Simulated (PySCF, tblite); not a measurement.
# C3H2O: changes of charge, part 3 of 3

tblite 0.8.0 and PySCF 2.14.0. Atoms count from 0.

## 14. Single point (C3H2O): wB97X-D3(BJ)/ma-def2-TZVP in dichloromethane

Geometry: PBE0-D3(BJ)/def2-SVP.

The job: settings as JSON, then the geometry in Å.

```
{"job": {"kind": "sp", "xc": "wB97X", "basis": "ma-def2-TZVP", "d3": "d3bj", "grid": 2, "solvent": "dichloromethane"}, "charge": 0, "multiplicity": 1}
C     -1.076262    -0.080058    -0.045839
C      0.240689    -0.179916     0.010084
C      1.498119     0.098326     0.046996
O      2.658860     0.241807     0.086441
H     -1.590129     0.890644    -0.107519
H     -1.725374    -0.966544    -0.032983
```

Log:

```text
final grid: 55576 points
cycle   1  E = -190.7875998372  dE = -5.574e-04  |g| = 2.442e-02  |ddm| = 2.375e-01
cycle   2  E = -190.7876274342  dE = -2.760e-05  |g| = 2.687e-02  |ddm| = 1.044e-01
cycle   3  E = -190.7877609693  dE = -1.335e-04  |g| = 4.530e-03  |ddm| = 2.128e-02
cycle   4  E = -190.7877703626  dE = -9.393e-06  |g| = 2.698e-03  |ddm| = 2.939e-02
cycle   5  E = -190.7877729969  dE = -2.634e-06  |g| = 3.780e-04  |ddm| = 1.343e-02
cycle   6  E = -190.7877731328  dE = -1.358e-07  |g| = 1.900e-04  |ddm| = 2.278e-03
cycle   7  E = -190.7877731559  dE = -2.312e-08  |g| = 8.687e-05  |ddm| = 7.625e-04
cycle   8  E = -190.7877731599  dE = -3.995e-09  |g| = 2.215e-05  |ddm| = 3.405e-04
converged SCF energy = -190.7877731599
```

Wall time 2.8 s (1 thread of Arm Neoverse V1, shared host); peak memory 0.58 GiB.

## 15. Single point (C₃H₂O+ (doublet), [CH2][C+]=C=O): wB97X-D3(BJ)/ma-def2-TZVP in dichloromethane

Geometry: PBE0-D3(BJ)/def2-SVP.

The job: settings as JSON, then the geometry in Å.

```
{"job": {"kind": "sp", "xc": "wB97X", "basis": "ma-def2-TZVP", "d3": "d3bj", "grid": 2, "solvent": "dichloromethane"}, "charge": 1, "multiplicity": 2}
C     -1.089887    -0.053908    -0.052508
C      0.216060     0.011383    -0.006782
C      1.536640     0.079311     0.039449
O      2.672394     0.137308     0.079195
H     -1.705430     0.861946    -0.102453
H     -1.613587    -1.026399    -0.042393
```

Log:

```text
final grid: 55576 points
cycle   1  E = -190.5428957069  dE = -4.116e-04  |g| = 2.947e-02  |ddm| = 1.542e-01
cycle   2  E = -190.5426575760  dE =  2.381e-04  |g| = 4.050e-02  |ddm| = 7.085e-02
cycle   3  E = -190.5432128023  dE = -5.552e-04  |g| = 2.465e-03  |ddm| = 1.956e-02
cycle   4  E = -190.5432194439  dE = -6.642e-06  |g| = 1.221e-03  |ddm| = 1.246e-02
cycle   5  E = -190.5432209837  dE = -1.540e-06  |g| = 4.521e-04  |ddm| = 3.866e-03
cycle   6  E = -190.5432213818  dE = -3.981e-07  |g| = 2.299e-04  |ddm| = 9.404e-04
cycle   7  E = -190.5432215442  dE = -1.624e-07  |g| = 1.119e-04  |ddm| = 8.575e-04
cycle   8  E = -190.5432215787  dE = -3.451e-08  |g| = 6.591e-05  |ddm| = 2.728e-04
cycle   9  E = -190.5432215971  dE = -1.837e-08  |g| = 3.593e-05  |ddm| = 2.286e-04
cycle  10  E = -190.5432216059  dE = -8.760e-09  |g| = 2.248e-05  |ddm| = 1.570e-04
converged SCF energy = -190.5432216059
```

Run time: 5.6 s. Hardware: 1 thread of Arm Neoverse V1, shared host; peak memory 0.58 GiB.

## 16. Changes of charge: wB97X-D3(BJ)/ma-def2-TZVP

This step combines the energies above: geometries from PBE0-D3(BJ)/def2-SVP, zero-point and thermal terms from PBE0-D3(BJ)/def2-SVP.

The job: settings as JSON, then the geometry in Å.

```
{"job": {"kind": "rx", "dirs": [1], "geom": {"xc": "PBE0", "basis": "def2-SVP", "d3": "d3bj", "grid": 1}, "hess": 1, "level": {"xc": "wB97X", "basis": "ma-def2-TZVP", "d3": "d3bj", "solvents": ["dichloromethane"]}}, "charge": 0, "multiplicity": 1}
C     -1.076262    -0.080058    -0.045839
C      0.240689    -0.179916     0.010084
C      1.498119     0.098326     0.046996
O      2.658860     0.241807     0.086441
H     -1.590129     0.890644    -0.107519
H     -1.725374    -0.966544    -0.032983
```

Output (the driver's rows laid out field by field):

```text
ionisation and electron attachment, wB97X-D3(BJ)/ma-def2-TZVP // PBE0-D3(BJ)/def2-SVP

row 1
  change                  oxidation
  charge                  1
  multiplicity            2
  vertical_ev             9.1664
  vertical_s2             0.77
  formula                 C3H2O
  smiles                  [CH2][C+]=C=O
  kept                    yes
  pieces                  1
  point_group             C2v
  adiabatic_electronic_ev 9.0244
  adiabatic_ev            8.9932
  free_energy_ev          8.9945
  s2                      0.765
  bonds_moved             1 2 1.288 1.323; 2 3 1.17 1.138; 0 1 1.322 1.308; 0 5 1.099 1.105
  spin_on                 1 C 0.678; 3 O 0.31; 0 C -0.103
  charge_moved            1 C 0.296; 3 O 0.268; 2 C 0.137; 4 H 0.102
  vertical_back_ev        8.8974
  relaxation_parent_ev    0.127
  relaxation_ion_ev       0.142
  reorganisation_ev       0.269
  solution                solvent dichloromethane, absolute_potential_v 6.6247, solvation_parent_kj -10.78, solvation_ion_kj -239.44
```

Wall time 1.8 min (1 thread of Arm Neoverse V1, shared host); peak memory 0.58 GiB.

Energy taken up on oxidation, or given off on reduction (eV; adiabatic with zero-point energy):

```tsv
change	product	vertical	adiabatic	free energy	reorganisation	⟨S²⟩
oxidation (multiplicity 2)	[CH2][C+]=C=O	9.17	8.99	8.99	0.27	0.77
```

On oxidation to multiplicity 2 charge changes most on C1 (+0.30 e), O3 (+0.27 e), C2 (+0.14 e); the spin sits on C1 (0.68), O3 (0.31), C0 (-0.10); the bond C1–C2 goes from 1.288 to 1.323 Å; the absolute potential is 6.62 V in dichloromethane.

## 17. Single point (C₃H₂O): M06-2X/def2-SVP

Geometry: PBE0-D3(BJ)/def2-SVP.

The job: settings as JSON, then the geometry in Å.

```
{"job": {"kind": "sp", "xc": "M06-2X", "basis": "def2-SVP", "grid": 0}, "charge": 0, "multiplicity": 1}
C     -1.076262    -0.080058    -0.045839
C      0.240689    -0.179916     0.010084
C      1.498119     0.098326     0.046996
O      2.658860     0.241807     0.086441
H     -1.590129     0.890644    -0.107519
H     -1.725374    -0.966544    -0.032983
```

Log:

```text
final grid: 5584 points
cycle   1  E = -190.3585242377  dE =  7.330e-01  |g| = 6.449e-01  |ddm| = 3.052e+00
cycle   2  E = -190.1856282019  dE =  1.729e-01  |g| = 1.175e+00  |ddm| = 1.620e+00
cycle   3  E = -190.4474753807  dE = -2.618e-01  |g| = 1.153e-01  |ddm| = 1.017e+00
cycle   4  E = -190.4503249581  dE = -2.850e-03  |g| = 5.252e-02  |ddm| = 1.572e-01
cycle   5  E = -190.4510446471  dE = -7.197e-04  |g| = 6.665e-03  |ddm| = 7.427e-02
cycle   6  E = -190.4510529311  dE = -8.284e-06  |g| = 5.595e-03  |ddm| = 1.215e-02
cycle   7  E = -190.4510617171  dE = -8.786e-06  |g| = 5.998e-04  |ddm| = 6.817e-03
cycle   8  E = -190.4510620577  dE = -3.407e-07  |g| = 2.973e-04  |ddm| = 1.959e-03
cycle   9  E = -190.4510621018  dE = -4.405e-08  |g| = 8.064e-05  |ddm| = 6.856e-04
cycle  10  E = -190.4510621053  dE = -3.502e-09  |g| = 1.868e-05  |ddm| = 1.843e-04
converged SCF energy = -190.4510621053
```

It took 0.35 s on 1 thread of Arm Neoverse V1, shared host.

The run ended normally, but its values are not to be used for the molecule: grid level 0 is too coarse.

## 18. Single point (C3H2O+ (doublet)): M06-2X/def2-SVP

Geometry: PBE0-D3(BJ)/def2-SVP, that of another charge or spin state.

The job, as its differences from that of step 17:

```diff
@@ -1,2 +1,2 @@
-{"job": {"kind": "sp", "xc": "M06-2X", "basis": "def2-SVP", "grid": 0}, "charge": 0, "multiplicity": 1}
+{"job": {"kind": "sp", "xc": "M06-2X", "basis": "def2-SVP", "grid": 0}, "charge": 1, "multiplicity": 2}
 C     -1.076262    -0.080058    -0.045839
```

Log:

```text
final grid: 5584 points
cycle   1  E = -190.0832205127  dE = -1.404e-02  |g| = 2.223e-01  |ddm| = 5.565e-01
cycle   2  E = -190.0741538644  dE =  9.067e-03  |g| = 2.563e-01  |ddm| = 5.001e-01
cycle   3  E = -190.1108835883  dE = -3.673e-02  |g| = 3.281e-02  |ddm| = 2.636e-01
cycle   4  E = -190.1115656046  dE = -6.820e-04  |g| = 1.110e-02  |ddm| = 3.592e-02
cycle   5  E = -190.1117489587  dE = -1.834e-04  |g| = 8.848e-03  |ddm| = 2.000e-02
cycle   6  E = -190.1118419938  dE = -9.304e-05  |g| = 5.535e-03  |ddm| = 1.537e-02
cycle   7  E = -190.1118858189  dE = -4.383e-05  |g| = 2.362e-03  |ddm| = 9.984e-03
cycle   8  E = -190.1119121258  dE = -2.631e-05  |g| = 1.159e-03  |ddm| = 1.005e-02
cycle   9  E = -190.1119217815  dE = -9.656e-06  |g| = 5.092e-04  |ddm| = 7.049e-03
cycle  10  E = -190.1119237059  dE = -1.924e-06  |g| = 1.528e-04  |ddm| = 3.965e-03
cycle  11  E = -190.1119237946  dE = -8.872e-08  |g| = 4.123e-05  |ddm| = 8.056e-04
cycle  12  E = -190.1119237987  dE = -4.087e-09  |g| = 2.660e-05  |ddm| = 1.462e-04
converged SCF energy = -190.1119237987
```

Run time: 0.64 s. Hardware: 1 thread of Arm Neoverse V1, shared host.

A normal end doesn't make this result sound: grid level 0 is too coarse.

## 19. Single point (C₃H₂O): M06-2X/def2-SVP

Geometry: PBE0-D3(BJ)/def2-SVP, that of another charge or spin state.

The job: settings as JSON, then the geometry in Å.

```
{"job": {"kind": "sp", "xc": "M06-2X", "basis": "def2-SVP", "grid": 0}, "charge": 0, "multiplicity": 1}
C     -1.089887    -0.053908    -0.052508
C      0.216060     0.011383    -0.006782
C      1.536640     0.079311     0.039449
O      2.672394     0.137308     0.079195
H     -1.705430     0.861946    -0.102453
H     -1.613587    -1.026399    -0.042393
```

Log:

```text
final grid: 5584 points
cycle   1  E = -190.3616734879  dE =  7.648e-01  |g| = 6.330e-01  |ddm| = 3.154e+00
cycle   2  E = -190.2358417401  dE =  1.258e-01  |g| = 1.072e+00  |ddm| = 1.352e+00
cycle   3  E = -190.4444394651  dE = -2.086e-01  |g| = 1.086e-01  |ddm| = 8.545e-01
cycle   4  E = -190.4469996665  dE = -2.560e-03  |g| = 4.804e-02  |ddm| = 1.414e-01
cycle   5  E = -190.4475980903  dE = -5.984e-04  |g| = 7.160e-03  |ddm| = 5.609e-02
cycle   6  E = -190.4476085456  dE = -1.046e-05  |g| = 5.120e-03  |ddm| = 1.126e-02
cycle   7  E = -190.4476158614  dE = -7.316e-06  |g| = 4.311e-04  |ddm| = 4.830e-03
cycle   8  E = -190.4476160443  dE = -1.829e-07  |g| = 2.025e-04  |ddm| = 1.283e-03
cycle   9  E = -190.4476160685  dE = -2.420e-08  |g| = 6.617e-05  |ddm| = 4.428e-04
cycle  10  E = -190.4476160717  dE = -3.190e-09  |g| = 1.839e-05  |ddm| = 1.593e-04
converged SCF energy = -190.4476160717
```

Wall time 0.36 s (1 thread of Arm Neoverse V1, shared host).

The run ended normally, but its values are not to be used for the molecule: grid level 0 is too coarse.

## 20. Single point (C₃H₂O+ (doublet), [CH2][C+]=C=O): M06-2X/def2-SVP

Geometry: PBE0-D3(BJ)/def2-SVP.

The job, as its differences from that of step 19:

```diff
@@ -1,2 +1,2 @@
-{"job": {"kind": "sp", "xc": "M06-2X", "basis": "def2-SVP", "grid": 0}, "charge": 0, "multiplicity": 1}
+{"job": {"kind": "sp", "xc": "M06-2X", "basis": "def2-SVP", "grid": 0}, "charge": 1, "multiplicity": 2}
 C     -1.089887    -0.053908    -0.052508
```

Log:

```text
final grid: 5584 points
cycle   1  E = -190.0903243706  dE = -1.378e-02  |g| = 2.187e-01  |ddm| = 5.245e-01
cycle   2  E = -190.0817686273  dE =  8.556e-03  |g| = 2.530e-01  |ddm| = 4.479e-01
cycle   3  E = -190.1170052738  dE = -3.524e-02  |g| = 4.227e-02  |ddm| = 2.377e-01
cycle   4  E = -190.1177530124  dE = -7.477e-04  |g| = 1.614e-02  |ddm| = 3.401e-02
cycle   5  E = -190.1179258218  dE = -1.728e-04  |g| = 9.015e-03  |ddm| = 1.783e-02
cycle   6  E = -190.1180403103  dE = -1.145e-04  |g| = 3.977e-03  |ddm| = 1.655e-02
cycle   7  E = -190.1180750577  dE = -3.475e-05  |g| = 1.934e-03  |ddm| = 9.589e-03
cycle   8  E = -190.1180915493  dE = -1.649e-05  |g| = 9.397e-04  |ddm| = 7.813e-03
cycle   9  E = -190.1180973335  dE = -5.784e-06  |g| = 4.159e-04  |ddm| = 5.265e-03
cycle  10  E = -190.1180984714  dE = -1.138e-06  |g| = 1.228e-04  |ddm| = 2.878e-03
cycle  11  E = -190.1180985245  dE = -5.310e-08  |g| = 3.089e-05  |ddm| = 5.895e-04
cycle  12  E = -190.1180985264  dE = -1.841e-09  |g| = 2.471e-05  |ddm| = 9.268e-05
converged SCF energy = -190.1180985264
```

Run time: 0.64 s. Hardware: 1 thread of Arm Neoverse V1, shared host.

A normal end doesn't make this result sound: grid level 0 is too coarse.

## 21. Changes of charge: M06-2X/def2-SVP

This step combines the energies above: geometries from PBE0-D3(BJ)/def2-SVP, zero-point and thermal terms from PBE0-D3(BJ)/def2-SVP.

The job: settings as JSON, then the geometry in Å.

```
{"job": {"kind": "rx", "dirs": [1], "geom": {"xc": "PBE0", "basis": "def2-SVP", "d3": "d3bj", "grid": 1}, "hess": 1, "level": {"xc": "M06-2X", "basis": "def2-SVP", "grid": 0}}, "charge": 0, "multiplicity": 1}
C     -1.076262    -0.080058    -0.045839
C      0.240689    -0.179916     0.010084
C      1.498119     0.098326     0.046996
O      2.658860     0.241807     0.086441
H     -1.590129     0.890644    -0.107519
H     -1.725374    -0.966544    -0.032983
```

Output (the driver's rows laid out field by field):

```text
ionisation and electron attachment, M06-2X/def2-SVP // PBE0-D3(BJ)/def2-SVP

row 1
  change                  oxidation
  charge                  1
  multiplicity            2
  vertical_ev             9.2284
  vertical_s2             0.776
  formula                 C3H2O
  smiles                  [CH2][C+]=C=O
  kept                    yes
  pieces                  1
  point_group             C2v
  adiabatic_electronic_ev 9.0604
  adiabatic_ev            9.0291
  free_energy_ev          9.0305
  s2                      0.769
  bonds_moved             1 2 1.288 1.323; 2 3 1.17 1.138; 0 1 1.322 1.308; 0 5 1.099 1.105
  spin_on                 1 C 0.738; 3 O 0.267; 0 C -0.146
  charge_moved            1 C 0.295; 3 O 0.249; 2 C 0.154; 4 H 0.107
  vertical_back_ev        8.9666
  relaxation_parent_ev    0.0938
  relaxation_ion_ev       0.168
  reorganisation_ev       0.2618
```

Run time: 2.1 s. Hardware: 1 thread of Arm Neoverse V1, shared host.

What is wrong: the input is at fault (the grid is far too coarse), so its values are no properties of the molecule.

## 22. Results

This closing draws on all 3 parts.

| quantity | value |
| --- | --- |
| strongest single infrared mode (GFN2-xTB) | 2314 cm⁻¹, 1023 km/mol |
| zero-point energy (GFN2-xTB) | 22.7 kcal/mol |
| point group | Cs |
| rotational constants (main isotopes) | 237.83, 4.20, 4.13 GHz |
| surface potential, least and greatest | -1.01 V and 1.35 V |
| ionisation energy (wB97X-D3(BJ)/ma-def2-TZVP) | vertical 9.17 eV, adiabatic 8.99 eV |
| runs | 0 failed, 5 ended on unsound input |

**Reading.** All 12 modes are real, so the xTB geometry is a minimum. The strongest single mode, at 2314 cm⁻¹, moves mainly C2. GFN2-xTB is a fitted tight-binding method: band positions and strengths are rough. Its intensities can rank the bands wrongly. Relaxing lowered the energy by 0.045 eV in 3 steps; the close pair that moved most is C0–H5, from 1.081 to 1.099 Å (PBE0/def2-SVP). At wB97X/ma-def2-TZVP, counted by nearest atom on the grid, the HOMO lies on C1 46 %; O3 24 %, the LUMO on C0, C2 about 27 % each; O3 17 %. At wB97X-D3(BJ)/ma-def2-TZVP, relaxation with the zero-point term after oxidation moves the energy taken up from 9.17 eV (vertical) to 8.99 eV (adiabatic, with zero-point energy).
